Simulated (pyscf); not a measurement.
`[SiH3][GeH3]` + `[F][F]` → `[F][SiH2][GeH3]` + `[FH]` (four-centre exchange; singlet surface; H–Si, F–F broken, F–Si, F–H formed). Structures and frequencies: ωB97X-D3(BJ)/def2-SVP in PySCF. Energies in eV from the separated reactants.

| level | barrier | reaction energy |
|---|---|---|
| ωB97X-D3(BJ)/def2-TZVP | 0.84 | -6.60 |
| PBE/def2-TZVP | -0.41 | -6.29 |
| B3LYP-D3(BJ)/def2-TZVP | (withheld) | -6.59 |
| M06-2X/def2-TZVP | 0.81 | -6.92 |
| ωB97M-D3(BJ)/def2-TZVP | (withheld) | (withheld) |
| HF/def2-TZVP | 2.53 | -7.18 |

**Question.** What belongs in the gaps?

**Answer.** 
- B3LYP-D3(BJ)/def2-TZVP, barrier: 0.14
- ωB97M-D3(BJ)/def2-TZVP, barrier: 0.71
- ωB97M-D3(BJ)/def2-TZVP, reaction energy: -6.67

At PBE this geometry lies under the reactants; that is no barrier but a single point on another level's saddle. PBE's own saddle was not sought. At the saddle there is also a short F–Si contact that neither side keeps. From the product side, F–SiH₂• + GeH₃• + HF lies, by one bond made or cut, 4.09 eV under this saddle at ωB97M-D3(BJ)/def2-TZVP. This is the saddle that the search found; another between the same sides may lie lower. The closed-shell solution at the saddle is unstable to symmetry breaking: a broken-symmetry singlet lies lower there, so the barriers belong to the restricted state and may be too high. Elements up to Kr have no core potential and no relativistic terms here.
